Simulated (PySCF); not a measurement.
Compound: C4H6O (charge +1 and doublet state).
SMILES with atom numbers: `[CH+:1]=[C:2][CH2:3][CH2:4][OH:5]` (hydrogens: H6 on C1; H7, H8 on C3; H9, H10 on C4; H11 on O5)

Structure used (GFN2-xTB), in Å, numbered top down from 1:
```xyz
11
C4H6O angstrom
C      2.1213   -0.6834    1.0178
C      1.2697   -0.0155    0.4627
C      0.2740    0.7485   -0.1836
C     -0.9695   -0.1677   -0.6878
O     -1.6465   -0.7111    0.3431
H      2.8838   -1.2311    1.5034
H     -0.1514    1.4903    0.4986
H      0.6698    1.2118   -1.0908
H     -0.5105   -0.9784   -1.2662
H     -1.5627    0.5071   -1.3164
H     -2.3725   -0.1676    0.6934
```

Computed geometry: GFN2-xTB, gas phase. This method treats the open shell by occupation alone, without spin polarisation.

Masses are those of the commonest isotopes; rigid-rotor values at the optimised geometry. The values belong to one conformer with, in the numbering `[CH+:1]=[C:2][CH2:3][CH2:4][OH:5]`, C2–C3–C4–O5 66°, C3–C4–O5–H 89°.

Question: What are A, B and C (cm⁻¹)?

Answer: Ia = 44.05, Ib = 164.09, Ic = 190.95 u·Å²; 505379 MHz·u·Å²/I gives 11472, 3080 and 2647 MHz, that is A = 0.38267, B = 0.10273, C = 0.08828 cm⁻¹.

Question: What kind of rotor is it?

Answer: A near-prolate asymmetric top. Ray's parameter κ = (2B − A − C)/(A − C) = -0.902; −1 is the prolate and +1 the oblate limit.

Question: Is it planar, by Δ = Ic − Ia − Ib?

Answer: Not planar: Δ = Ic − Ia − Ib = -17.19 u·Å². For a rigid frame Δ = −2 Σ m c², so Σ m c² = 8.60 u·Å² lies off the ab plane: 5.00 from hydrogen and 3.59 from heavier atoms. The atom farthest from that plane is 1.46 Å away.

Question: Give the other two planar moments, Paa and Pbb, and the rms extents of the mass along the axes.

Answer: Paa = Σ m a² = (Ib + Ic − Ia)/2 = 155.50 and Pbb = Σ m b² = (Ia + Ic − Ib)/2 = 35.46 u·Å². With the mass M = 70.04 u, the rms extents √(P/M) along a, b and c are 1.49, 0.71, 0.35 Å.

Question: Estimate the classical rotational partition function at 10 K, 200 K and 298.15 K.

Answer: Point group C1, symmetry number σ = 1; q = (√π/σ)·√((kT/h)³/(ABC)), k/h = 20836.6 MHz/K: 551 at 10 K, 49300 at 200 K, 89800 at 298.15 K.

For this open shell read J as N, the rotation without spin; fine and hyperfine splittings come on top. Stationary, but not proved a minimum. Zero-point vibration and centrifugal distortion are left out.

The calculation behind this (11 atoms in its input) needed 19 s (wall time) on one thread (processor not recorded).
